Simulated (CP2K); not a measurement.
# GFN2-xTB run of CH5BO (SMILES CBO)

Aim: the vertical ionisation energy of CH5BO at GFN2-xTB, from 2 runs. 

Program for the calculation: CP2K 2026.2.

3 further runs of the same task are left out: 1 that didn't finish, 2 set aside as unsound or not needed. Runs told in other sessions of the task aren't counted.

## Step 1: The molecule

CH5BO has 8 atoms, charge 0, and is taken as a singlet. SMILES: `CBO`. Geometry: relaxed at PBE0-D4/def2-TZVP. This is one conformer, not always the lowest.

Bond lengths: C1–B2 1.559 Å, B2–O3 1.357 Å, C1–H4 1.092 Å, C1–H5 1.096 Å, C1–H6 1.096 Å, B2–H7 1.207 Å, O3–H8 0.960 Å. Angles: C1–B2–O3 119.4°, C1–B2–H7 121.8°, O3–B2–H7 118.7°, B2–C1–H4 113.4°, B2–C1–H5 110.2°, B2–C1–H6 110.2°, B2–O3–H8 113.1°, H4–C1–H5 108.7°, H4–C1–H6 108.7°, H5–C1–H6 105.3°.

## Step 2: The energy at GFN2-xTB

File molecule.xyz:

```xyz
8

C     -0.618600     0.710300    -0.324600
B      0.508800    -0.240100     0.180200
O      0.240700    -1.558300     0.355600
H     -1.568300     0.201200    -0.499400
H     -0.308500     1.205100    -1.251900
H     -0.780500     1.520100     0.395700
H      1.620500     0.163100     0.420800
H      0.998200    -2.058400     0.667700
```

File gas.inp:

```
&GLOBAL
  PROJECT_NAME gas
  RUN_TYPE ENERGY
  PRINT_LEVEL MEDIUM
&END GLOBAL

&FORCE_EVAL
  METHOD QUICKSTEP
  &DFT
    CHARGE 0
    MULTIPLICITY 1
    &QS
      METHOD XTB
      EPS_DEFAULT 1.0E-10
      &XTB
        GFN_TYPE TBLITE
        &TBLITE
          METHOD GFN2
        &END TBLITE
        CHECK_ATOMIC_CHARGES F
      &END XTB
    &END QS
    &POISSON
      PERIODIC NONE
      POISSON_SOLVER ANALYTIC
    &END POISSON
    &SCF
      SCF_GUESS ATOMIC
      EPS_SCF 1.0E-06
      MAX_SCF 150
      ADDED_MOS 4
      &DIAGONALIZATION
        ALGORITHM STANDARD
      &END DIAGONALIZATION
      &MIXING
        METHOD DIRECT_P_MIXING
        ALPHA 0.4
      &END MIXING
      &SMEAR ON
        METHOD FERMI_DIRAC
        ELECTRONIC_TEMPERATURE [K] 300
      &END SMEAR
    &END SCF
    &PRINT
      &MOMENTS
        PERIODIC F
        REFERENCE COM
        MAX_MOMENT 1
      &END MOMENTS
      &MO ON
        ENERGIES T
        OCCUPATION_NUMBERS T
        NDIGITS 6
        &EACH
          QS_SCF 0
        &END EACH
        ADD_LAST NUMERIC
      &END MO
      &HIRSHFELD OFF
      &END HIRSHFELD
    &END PRINT
  &END DFT
  &SUBSYS
    &CELL
      ABC [angstrom] 13.2 13.6 11.9
      PERIODIC NONE
    &END CELL
    &TOPOLOGY
      COORD_FILE_NAME molecule.xyz
      COORD_FILE_FORMAT XYZ
      &CENTER_COORDINATES
      &END CENTER_COORDINATES
    &END TOPOLOGY
  &END SUBSYS
&END FORCE_EVAL
```

Started as:

```sh
$ OMP_NUM_THREADS=1 cp2k.psmp -i gas.inp > gas.out 2>&1
```

What it wrote (excerpt; [...] marks lines left out):

```text
CP2K| version string:                                       CP2K version 2026.2
[...]
 GLOBAL| Method name                                                        CP2K
[...]
 GLOBAL| Run type                                                         ENERGY
[...]
                             - Atoms:                                          8
[...]
                             - Spherical basis functions:                     17
[...]
 Number of electrons:                                                         18
[...]
  *** SCF run converged in    13 steps ***
[...]
  Fermi energy:                                                -0.22605417051471
[...]
 TB_DIPOLE| Moment [Debye]          0.72092789      -0.26175850       0.25630083
 TB_DIPOLE| Derivative [a.u.]       0.00000000       0.00000000       0.00000000
[...]
 ENERGY| Total FORCE_EVAL ( QS ) energy [hartree]            -10.021368038258188
[...]
```

Wall time 0.22 s (1 thread of Arm Neoverse V2, shared host).

## Step 3: The doublet cation, same level

molecule.xyz is that of step 2.

File run.inp:

```
&FORCE_EVAL
  METHOD QUICKSTEP
  &DFT
    CHARGE 1
    MULTIPLICITY 2
    SPIN_POLARIZED T
    &QS
      METHOD XTB
      EPS_DEFAULT 1.0E-10
      &XTB
        GFN_TYPE TBLITE
        &TBLITE
          METHOD GFN2
        &END
        CHECK_ATOMIC_CHARGES F
      &END
    &END
    # isolated system
    &POISSON
      PERIODIC NONE
      POISSON_SOLVER ANALYTIC
    &END
    # SCF settings
    &SCF
      SCF_GUESS ATOMIC
      EPS_SCF 1.0E-06
      MAX_SCF 150
      ADDED_MOS 4
      &DIAGONALIZATION
        ALGORITHM STANDARD
      &END
      &MIXING
        METHOD DIRECT_P_MIXING
        ALPHA 0.4
      &END
      &SMEAR ON
        METHOD FERMI_DIRAC
        ELECTRONIC_TEMPERATURE [K] 300
        FIXED_MAGNETIC_MOMENT 1.0
      &END
    &END
    # extra output
    &PRINT
      &MOMENTS
        PERIODIC F
        REFERENCE COM
        MAX_MOMENT 1
      &END
      &MO ON
        ENERGIES T
        OCCUPATION_NUMBERS T
        NDIGITS 6
        &EACH
          QS_SCF 0
        &END
        ADD_LAST NUMERIC
      &END
      &HIRSHFELD OFF
      &END
    &END
  &END
  &SUBSYS
    # box in angstrom
    &CELL
      ABC [angstrom] 13.2 13.6 11.9
      PERIODIC NONE
    &END
    &TOPOLOGY
      COORD_FILE_NAME molecule.xyz
      COORD_FILE_FORMAT XYZ
      &CENTER_COORDINATES
      &END
    &END
  &END
&END

&GLOBAL
  PROJECT run
  RUN_TYPE ENERGY
  PRINT_LEVEL MEDIUM
&END
```

Started as:

```sh
$ OMP_NUM_THREADS=1 cp2k.psmp -i run.inp > run.out 2>&1
```

What it wrote (excerpt; [...] marks lines left out):

```text
CP2K| version string:                                       CP2K version 2026.2
[...]
 GLOBAL| Method name                                                        CP2K
[...]
 GLOBAL| Run type                                                         ENERGY
[...]
                             - Atoms:                                          8
[...]
                             - Spherical basis functions:                     17
[...]
 Number of electrons:                                                          9
[...]
  *** SCF run converged in    19 steps ***
[...]
  Fermi energy:                                                -0.58573474732809
[...]
 TB_DIPOLE| Moment [Debye]          1.72799903       1.65319413       0.17720847
 TB_DIPOLE| Derivative [a.u.]       0.00000000       0.00000000       0.00000000
[...]
 ENERGY| Total FORCE_EVAL ( QS ) energy [hartree]             -9.490866352775068
[...]
```

It took 0.24 s on 1 thread of Arm Neoverse V2, shared host.

## Step 4: Results

Level: GFN2-xTB.

| quantity | value |
| --- | --- |
| singlet CH5BO: total energy | -10.02137 Eh |
| singlet CH5BO: dipole moment (from atomic charges alone) | 0.81 D |
| singlet CH5BO: HOMO energy | -11.03 eV |
| singlet CH5BO: LUMO energy | -5.26 eV |
| singlet CH5BO: HOMO–LUMO gap | 5.77 eV |
| singlet CH5BO: dispersion energy | -6.26 kJ/mol |
| doublet cation: total energy | -9.49087 Eh |
| doublet cation: HOMO energy (highest over α and β) | -18.35 eV |
| doublet cation: LUMO energy (lowest over α and β) | -17.84 eV |
| doublet cation: dispersion energy | -4.16 kJ/mol |
| vertical ionisation energy (to the doublet cation) | 14.436 eV |

What this shows: The vertical ionisation energy comes to 14.44 eV (1393 kJ/mol). xTB total energies overstate such differences by several eV unless an empirical shift is taken off; none is applied here. The dipole (singlet CH5BO) comes from point charges on the atoms alone, without atomic dipoles, so it is partial.
